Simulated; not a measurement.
Consider the hydrogenolysis of a C–S bond: `NCCS` + H₂ → `CCN` + H₂S.

Gas-phase electronic energies from the program, PBE0-D4/def2-TZVP geometries. CCSD(T)/CBS is the MP2 limit (def2-TZVPP, def2-QZVPP) plus CCSD(T) − MP2 in def2-TZVPP, frozen cores. This one scheme is used for every species. Functionals use def2-TZVPP. B3LYP here is the variant with VWN-RPA as its local correlation; programs differ in this. Each species was taken in one conformer, which may not be the lowest.

`NCCS`:

Z-matrix (Å, degrees):
```
C
C 1 1.515
N 1 1.448 2 110.5
H 1 1.103 2 108.6 3 126.1
H 1 1.096 2 107.9 3 -118.5
S 2 1.815 1 113.8 3 -62.6
H 2 1.091 1 111.2 3 173.6
H 2 1.092 1 109.7 3 54.0
H 3 1.014 1 109.4 2 59.6
H 3 1.011 1 111.0 2 178.2
H 6 1.343 2 96.7 1 -67.2
```

H₂:

```xyz
2

H     0.104    0.287   -0.214
H    -0.104   -0.287    0.214
```

`CCN`:

```xyz
10

C    -0.289   -1.013    0.205
C    -0.321    0.508    0.253
N     0.706    1.186   -0.521
H    -1.090   -1.449    0.809
H     0.663   -1.395    0.585
H    -0.408   -1.374   -0.820
H    -0.235    0.845    1.290
H    -1.294    0.866   -0.099
H     0.642    0.923   -1.497
H     1.627    0.903   -0.206
```

H₂S:

Z-matrix (Å, degrees):
```
S
H 1 1.341
H 1 1.341 2 92.3
```

```csv
level,ΔE (eV)
PBE-D4,-0.62
r2SCAN-D4,-0.66
CAM-B3LYP-D4,-0.73
revPBE,-0.73
B3LYP,-0.79
r2SCANh,-0.69
r2SCAN0,-0.71
SCS-MP2/def2-TZVPP,-0.68
```

Question: What does CCSD(T)/CBS give? (Best estimate.)

Answer: Computed: -0.66 eV. The listed levels differ from it by 0.04, 0.00, -0.07, -0.07, -0.13, -0.03, -0.05, -0.02 eV.

Largest T1 diagnostic among the species: 0.009.

At CCSD(T), def2-SVP lies −0.12 eV from the extrapolated value and def2-TZVPP −0.03 eV. From PBE to PBE0 (25 % exact exchange), in def2-TZVPP and without D4, ΔE moves by −0.04 eV. Leaving LDA and LC-ωPBE aside and taking each functional with its dispersion term where it has one, the values, not all of them listed here, spread over 0.18 eV, from BHLYP-D4 to revPBE-D4. LDA lies +0.09 eV from PBE without D4.

CCSD(T)/CBS has its own doubt, a few kJ/mol and more with outer-core shells, so smaller differences from it don't rank the levels.

Wall-clock times of runs on species here (2 to 11 atoms): revPBE-D4/def2-TZVPP single point (4 runs), 0.1 to 2.4 s each; PBE0-D4/def2-TZVPP single point (4 runs), 0.05 to 3.3 s each; B3LYP-D4/def2-TZVPP single point (4 runs), 0.1 to 4.8 s each; LC-wPBE/def2-TZVPP single point, 2.9 s; CCSD(T)/def2-QZVPP single point (2 runs), 0.15 to 8 s each; PBE0-D4/def2-TZVP vibrational analysis (4 runs), 0.15 s to 2.5 min each. They ran on 2 threads of AMD EPYC 7B13 (where recorded). Some hosts were shared with other jobs. The program was a development build.
